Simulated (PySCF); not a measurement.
HLi, triplet, at the geometry of the source list (a higher spin typed on purpose: for a closed-shell molecule this is an excited state), with bond 2-1 at 1.4 times its length.

Here is a job for PySCF.
```python
from pyscf import gto, scf, mcscf
import numpy

mol = gto.M(
    atom='''
Li    0.409200    0.099800   -0.548300
H    -0.736560   -0.179640    0.986940
''',
    basis='6-31g*',
    charge=0,
    spin=2,
    verbose=3,
)

mf = scf.ROHF(mol)
mf.kernel()
mc = mcscf.CASCI(mf, 4, 4)
mc.fix_spin_(ss=2.0)
mc.kernel()
occ = numpy.linalg.eigvalsh(mc.fcisolver.make_rdm1(mc.ci, mc.ncas, mc.nelecas))[::-1]
ss = mc.fcisolver.spin_square(mc.ci, mc.ncas, mc.nelecas)[0]
print('natural occupations', occ.round(4), ' <S^2>', round(ss, 4))
```

### Question
What number of basis functions does CASCI(4,4)/6-31G* run with PySCF give?

### Answer
16

### Question
Predict the SCF-reference Mulliken (on the basis functions themselves) charges in atom order from CASCI(4,4)/6-31G*.

### Answer
Li1 -0.07, H2 0.07

### Question
Estimate the nuclear repulsion energy that CASCI(4,4)/6-31G* returns for this input.

### Answer
0.8200 Eh

### Question
Estimate the SCF-reference dipole moment that CASCI(4,4)/6-31G* returns for this input.

### Answer
3.99 D

These values belong to the state on which the SCF converged, which isn't shown to be the lowest.
